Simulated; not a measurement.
System: borane, BH₃ (charge 0, singlet). SMILES: B
Geometry: optimised at B3LYP-D3(BJ)/def2-TZVP.

Wanted: atomisation energy (electronic, to ground-state atoms), in kJ/mol. Correlated levels leave the core frozen unless marked. Open shells are spin-unrestricted. No spin-orbit coupling. No relativistic terms. The coupled-cluster limit lacks core correlation, which all-electron functionals hold. Basis-set limits of correlation are two-point, X^-3; Hartree-Fock from the larger set (for Q and 5 zeta extrapolated as (X+1)exp(-9√X)).

| level | program | atomisation energy (kJ/mol) |
|---|---|---|
| r2SCAN-D3(BJ)/def2-TZVPD | unnamed code + dftd3 | 1179.6 |
| PBE0/STO-3G | unnamed code | 1583.3 |

Estimate the value at CCSD(T)/CBS(cc-pVQZ,cc-pV5Z) as computed with an electronic-structure code.

1172.1 kJ/mol, so PBE0/STO-3G differs from it by 411.2 kJ/mol.
